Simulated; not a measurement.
Ideal-gas functions of C₂H₂F₄, SMILES `FC(F)C(F)F` at 500 K and 1 bar, from a frequency run at PBE0-D4/def2-TZVP.

Molar mass 102.03 g/mol, point group C2 (symmetry number 2), electronic degeneracy 1, moments of inertia 95.763, 178.576, 201.601 u Å². Harmonic wavenumbers (cm⁻¹, unscaled): 80, 233, 249, 411, 528, 608, 791, 914, 1139, 1157, 1164, 1231, 1340, 1385, 1416, 1449, 3083, 3091.

Use S(trans) = R[1.5 ln M + 2.5 ln T − 1.1517]; rotational temperatures θ = 24.2544 K / I; S(rot) = R[ln(√π/σ · √(T³/θAθBθC)) + 1.5]; for each mode x = 1.438777 ν̃/T, S = R[x/(eˣ − 1) − ln(1 − e⁻ˣ)] and H = RT x/(eˣ − 1); 1 cm⁻¹ = 0.0119627 kJ/mol; R = 8.31446 J/(mol·K).

Task: By hand: the entropy, in J/(mol·K).

Result: Translation 177.3. Rotation: θ = 0.2533, 0.1358, 0.1203 K, giving 111.8. Vibration, mode by mode: 20.54, 11.79, 11.26, 7.39, 5.59, 4.65, 3.07, 2.32, 1.39, 1.33, 1.31, 1.12, 0.87, 0.78, 0.73, 0.67, 0.01, 0.01, in all 74.8. Electronic 0.0. Sum 363.9 J/(mol·K).

Task: By hand: H − E and G − E in kJ/mol, counted from the electronic energy.

Result: Zero-point energy ½ × 20269 × 0.0119627 = 121.2; thermal vibration 20.1; translation, rotation and pV give 4 RT = 16.6. H − E = 157.9 kJ/mol, and G − E = 157.9 − 500 × 363.9/1000 = -24.0 kJ/mol.

Vibration gives 21 % of the entropy, 20.5 J/(mol·K) of it from the mode under 150 cm⁻¹: soft modes count most, and the harmonic formula is weakest for them. The sum counts one conformer and one mirror image; others add a mixing term.

Wall-clock times of runs on this molecule (8 atoms): PBE0-D4/def2-TZVP relaxation, 12 s; PBE0-D4/def2-TZVP vibrational analysis, 78 s. They ran on 4 threads of Arm Neoverse V2. The hosts were shared, and the program was a development build.
